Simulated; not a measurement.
Two isomers of C3H6N2O: A = `CN=C(O)C=N`, B = `COCN=C=N`.

Calculated with an electronic-structure code (gas phase, PBE0-D4/def2-TZVP geometries, no zero-point term in ΔE). CCSD(T)/CBS adds triple-zeta CCSD(T) − MP2 to the extrapolated MP2 energy (def2 sets, frozen cores). DFT in def2-TZVPP. B3LYP here is the variant with VWN-RPA as its local correlation; programs differ in this. Each species was taken in one conformer, which may not be the lowest.

Problem. Which isomer does CCSD(T)/CBS put lower? Give the gap. (An estimate is asked.)

Solution. The calculation gave: A, by 11.9 kcal/mol.

Problem. Give E(B) − E(A) in kcal/mol with ωB97M-V, CCSD/def2-TZVPP, PBE0-D4, B3LYP-D4, r2SCAN-D4, B3LYP, B2PLYP. (Estimate.)

Solution. The program gave: ωB97M-V 10.1, CCSD/def2-TZVPP 11.5, PBE0-D4 8.6, B3LYP-D4 7.6, r2SCAN-D4 7.1, B3LYP 7.3, B2PLYP 7.9. None reverses the order clearly.

Largest T1 diagnostic: 0.014.

From PBE to PBE0 (25 % exact exchange), in def2-TZVPP and without D4, E(B) − E(A) moves by +1.0 kcal/mol. In def2-TZVPP, CCSD(T) changes the Hartree–Fock value by +2.9 kcal/mol (the triples alone add −0.1 kcal/mol) and MP2 changes it by +0.9 kcal/mol.

Wall-clock times of runs on species here (12 atoms): PBE0-D4/def2-TZVPP single point (2 runs), 3 s each; CCSD(T)/def2-TZVPP single point (2 runs), 4.6 to 4.8 min each. They ran on 4 threads of Arm Neoverse V1 or Arm Neoverse V2. The hosts were shared, and the program was a development build.
